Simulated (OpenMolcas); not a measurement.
# C5H8 (SMILES C=CC1CC1), step by step

We compute a series of 9 runs (HF/ANO-R1, CASSCF(4,4)/ANO-R1, DMRG(4,4)/ANO-R1) of C5H8. The setting varied is the bond dimension. 

The calculation is run with OpenMolcas 26.06.

1 further run of the same task is left out (set aside as unsound or not needed).

### Step 1. Starting point

C5H8 has 13 atoms, charge 0, and is taken as a singlet. SMILES: `C=CC1CC1`. Geometry: relaxed at GFN2-xTB. This is one conformer, not always the lowest.

Bond lengths: C1–C2 1.323 Å, C2–C3 1.469 Å, C3–C4 1.508 Å, C3–C5 1.507 Å, C4–C5 1.492 Å, C1–H6 1.076 Å, C1–H7 1.078 Å, C2–H8 1.083 Å, C3–H9 1.083 Å, C4–H10 1.080 Å, C4–H11 1.079 Å, C5–H12 1.080 Å, C5–H13 1.079 Å. Some angles: C1–C2–C3 124.4°, C2–C3–C4 119.3°, C2–C3–C5 119.5°, C4–C3–C5 59.3°, C3–C4–C5 60.3°, C3–C5–C4 60.4°, C1–C2–H8 120.2°, C3–C2–H8 115.4°, C2–C1–H6 122.0°, C2–C1–H7 121.7°.

### Step 2. A single-point energy at HF/ANO-R1 (sfX2C, RICD fitting) (run 1)

coord.xyz reads:

```xyz
13

C     -1.960620    -1.119870    -0.038030
C     -1.093030    -0.122900     0.011170
C      0.366060    -0.291940     0.001820
C      1.220370     0.711990    -0.730110
C      1.229700     0.681770     0.761610
H     -3.023590    -0.951810    -0.030190
H     -1.639540    -2.147590    -0.088940
H     -1.441870     0.900960     0.060050
H      0.694570    -1.323930    -0.022350
H      0.720660     1.533290    -1.221230
H      2.086240     0.348780    -1.262030
H      0.738150     1.483440     1.291770
H      2.102910     0.297800     1.266450
```

step1.inp reads:

```
&GATEWAY
  Coord = coord.xyz
  Basis = ANO-R1
  Group = NoSym
  RICD

&SEWARD

&SCF
  PrOrbitals = 0
```

Run with:

```sh
$ export MOLCAS_MEM=1860
$ pymolcas step1.inp > step1.log
```

Standard output:

```text
--- Start Module: gateway ---
[...]
--- Stop Module: gateway /rc=_RC_ALL_IS_WELL_ ---
--- Start Module: seward ---
[...]
      Basis functions          110
--- Stop Module: seward /rc=_RC_ALL_IS_WELL_ ---
[...]
--- Start Module: scf ---
[...]
       Convergence after  11 Iterations
[...]
::    Total SCF energy                               -194.0700683437
[...]
      Total spin, S                                     0.0000000000
[...]
      Total electronic charge=   38.000000
      Total            charge=   -0.000000
[...]
      Dipole Moment (debye):
      Origin of the operator (angstrom)=   -0.0384   -0.0228    0.0010
                   X=  4.6487E-01               Y=  2.0521E-01               Z=  3.5151E-03           Total=  5.0816E-01
      Quadrupole Moment (debye*angstrom):
[...]
--- Stop Module: scf /rc=_RC_ALL_IS_WELL_ ---
[...]
```

It took 6.6 s on 1 thread of Arm Neoverse V2, shared host; peak memory 0.081 GiB.

### Step 3. The energy at CASSCF(4,4)/ANO-R1 (sfX2C, RICD fitting) (run 2)

coord.xyz is that of step 2.

step2.input reads:

```
* C5H8 CASSCF
&GATEWAY
Coord = coord.xyz
Basis = ANO-R1
Group = NoSym
RICD
&SEWARD
&RASSCF
FileOrb = $CurrDir/step1.ScfOrb
Spin = 1
Nactel = 4 0 0
Inactive = 17
Ras2 = 4
OrbListing = Nothing
```

Run with:

```sh
$ export MOLCAS_MEM=1860
$ pymolcas step2.input > step2.log
```

Standard output:

```text
--- Start Module: gateway ---
[...]
--- Stop Module: gateway /rc=_RC_ALL_IS_WELL_ ---
--- Start Module: seward ---
[...]
      Basis functions          110
--- Stop Module: seward /rc=_RC_ALL_IS_WELL_ ---
[...]
--- Start Module: rasscf ---
[...]
      Number of active orbitals                  4
[...]
      Spin quantum number                      0.0
[...]
      Active orbitals                            4
[...]
      Number of CSFs                            20
[...]
      Number of root(s) required                 1
[...]
 ###    WARNING: Large orbital rotation.                                     ###
 ###############################################################################
      Molecular orbital  20 of symmetry 1 MO space 2  weight is    0.455103
[...]
      Convergence after 25 iterations
[...]
      printout of CI-coefficients larger than  0.05 for root  1
      energy=    -194.106297
      conf/sym  1111     Coeff  Weight
             1  2200  -0.98941 0.97893
             8  2002   0.05478 0.00300
            10  udud   0.08842 0.00782
            12  0220   0.08539 0.00729
      Natural orbitals and occupation numbers for root  1
      sym 1:   1.974427   1.983200   0.025373   0.017000
      ************************************************************************************************************************
      *                                                    Final results                                                     *
[...]
::    RASSCF root number  1 Total energy:   -194.10629704
[...]
      Total electronic charge=   38.000000
      Total            charge=   -0.000000
[...]
      Dipole Moment (debye):
      Origin of the operator (angstrom)=   -0.0384   -0.0228    0.0010
                   X=  4.6502E-01               Y=  2.0839E-01               Z= -6.4439E-03           Total=  5.0962E-01
      Quadrupole Moment (debye*angstrom):
[...]
--- Stop Module: rasscf /rc=_RC_ALL_IS_WELL_ ---
[...]
```

Wall time 13 s (1 thread of Arm Neoverse V2, shared host); peak memory 0.081 GiB.

Runs 3 to 8 aren't shown in full; the table further down has their settings and results.

### Step 4. A single-point energy at DMRG(4,4)/ANO-R1 (sfX2C, RICD fitting, bond dimension 128) (run 9)

coord.xyz is that of step 3.

step9.input reads:

```
>>> EXPORT MOLCAS_PRINT=2

&GATEWAY
 Coord=coord.xyz
 Basis=ANO-R1
 Group=NoSym
 RICD

&SEWARD

&RASSCF
 FileOrb=$CurrDir/step2.RasOrb
 Spin=1
 Nactel=4 0 0
 Inactive=17
 Ras2=4
 OrbListing=Nothing
 DMRG
 RGInput
 nsweeps = 6
 max_bond_dimension = 128
 EndRG
```

Run with:

```sh
$ export MOLCAS_MEM=1860
$ pymolcas step9.input > step9.log
```

Standard output:

```text
--- Start Module: gateway ---
[...]
--- Stop Module: gateway /rc=_RC_ALL_IS_WELL_ ---
--- Start Module: seward ---
[...]
      Basis functions          110
--- Stop Module: seward /rc=_RC_ALL_IS_WELL_ ---
[...]
--- Start Module: rasscf ---
[...]
      Number of active orbitals                  4
[...]
      Spin quantum number                      0.0
[...]
      Active orbitals                            4
[...]
      Jacobi-Davidson threshold                   0.100E-10
[...]
      Number of root(s) required                 1
[...]
      Convergence after  4 iterations
[...]
      Natural orbitals and occupation numbers for root  1
      sym 1:   1.974427   1.983200   0.025373   0.017000
      ************************************************************************************************************************
      *                                                    Final results                                                     *
[...]
::    RASSCF root number  1 Total energy:   -194.10629704
[...]
      Total electronic charge=   38.000000
      Total            charge=   -0.000000
[...]
      Dipole Moment (debye):
      Origin of the operator (angstrom)=   -0.0384   -0.0228    0.0010
                   X=  4.6502E-01               Y=  2.0839E-01               Z= -6.4368E-03           Total=  5.0962E-01
      Quadrupole Moment (debye*angstrom):
[...]
--- Stop Module: rasscf /rc=_RC_ALL_IS_WELL_ ---
[...]
```

It took 7.5 s on 1 thread of Arm Neoverse V2, shared host; peak memory 0.081 GiB.

### Step 5. All runs side by side

```tsv
run	level	bond dimension	active rule	energy (Eh)	dipole moment (D) of the reference	wall time
1	HF/ANO-R1 (sfX2C, RICD fitting)	–	–	-194.070068	0.51	6.6 s
2	CASSCF(4,4)/ANO-R1 (sfX2C, RICD fitting)	–	frontier window	-194.106297	0.51	13 s
3	DMRG(4,4)/ANO-R1 (sfX2C, RICD fitting, bond dimension 2)	2	frontier window	-194.101994	0.52	22 s
4	DMRG(4,4)/ANO-R1 (sfX2C, RICD fitting, bond dimension 4)	4	frontier window	-194.105869	0.51	17 s
5	DMRG(4,4)/ANO-R1 (sfX2C, RICD fitting, bond dimension 8)	8	frontier window	-194.106297	0.51	8.1 s
6	DMRG(4,4)/ANO-R1 (sfX2C, RICD fitting, bond dimension 16)	16	frontier window	-194.106297	0.51	7.5 s
7	DMRG(4,4)/ANO-R1 (sfX2C, RICD fitting, bond dimension 32)	32	frontier window	-194.106297	0.51	7.5 s
8	DMRG(4,4)/ANO-R1 (sfX2C, RICD fitting, bond dimension 64)	64	frontier window	-194.106297	0.51	7.5 s
9	DMRG(4,4)/ANO-R1 (sfX2C, RICD fitting, bond dimension 128)	128	frontier window	-194.106297	0.51	7.5 s
```

Convergence of the total energy of singlet C5H8 with the bond dimension, against the last point:

```tsv
bond dimension	from the last (mEh)	wall time
2	+4.303	22 s
4	+0.428	17 s
8	+0.000	8.1 s
16	+0.000	7.5 s
32	+0.000	7.5 s
64	+0.000	7.5 s
128	+0.000	7.5 s
```

Convergence of the dipole moment (CASSCF density) of singlet C5H8 with the bond dimension, against the last point:

```tsv
bond dimension	from the last (D)	wall time
2	+0.0091	22 s
4	+0.0015	17 s
8	+0.0018	8.1 s
16	+0.0000	7.5 s
32	+0.0000	7.5 s
64	+0.0000	7.5 s
128	+0.0000	7.5 s
```

### Step 6. Summary of results

```
                                               quantity          value
                  run 9, DMRG(4,4)/ANO-R1: total energy  -194.10630 Eh
run 9, DMRG(4,4)/ANO-R1: dipole moment (CASSCF density)         0.51 D
```

**Reading.** For the total energy of singlet C5H8 to stay within 2 mEh of the last point, 4 is the first point of the series from which all later ones do (17 s against 7.5 s). For the total energy of singlet C5H8 to stay within 0.5 mEh of the last point, 4 is the first point of the series from which all later ones do (17 s against 7.5 s). For the dipole moment (CASSCF density) of singlet C5H8 to stay within 0.005 D of the last point, 4 is the first point of the series from which all later ones do (17 s against 7.5 s). Below the HF energy at the same shape and in the same basis (ANO-R1): CASSCF(4,4) -36.2 mEh; DMRG(4,4) -36.2 mEh. Active-space methods hold only the correlation inside their space unless a perturbation or CI step follows. All runs together took 97 s, the longest 22 s.
